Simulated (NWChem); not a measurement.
## Ionisation of acetic acid (C2H4O2)

SMILES: CC(=O)O
```xyz
8

C      1.3480     0.3505     0.0000
C     -0.0703    -0.1359     0.0000
O     -0.9451     0.8829     0.0000
O     -0.4204    -1.2855     0.0000
H      2.0306    -0.5058     0.0000
H      1.5274     0.9785    -0.8848
H      1.5274     0.9785     0.8848
H     -1.8277     0.4815     0.0000
```
Charge 0, spin multiplicity 1.

All runs are NWChem calculations. Structure: optimised with PBE0/def2-SVP, a minimum by its harmonic frequencies. It is one conformer; others weren't searched.

Basis set: def2-TZVP. −ε marks an orbital energy of the parent.

The correlated methods keep 4 core orbitals frozen. B3LYP has NWChem's definition, with VWN1-RPA local correlation.

**Question.** One of these methods gave a first vertical ionisation energy of 7.87 eV. Which?
(A) −ε(HOMO) of HF
(B) −ε(HOMO) of BP86
(C) −ε(HOMO) of M06-2X
(D) −ε(HOMO) of B3LYP

**Answer.** D, −ε(HOMO) of B3LYP. The others give 12.41 (−ε(HOMO) of HF), 6.54 (−ε(HOMO) of BP86), 9.87 (−ε(HOMO) of M06-2X).
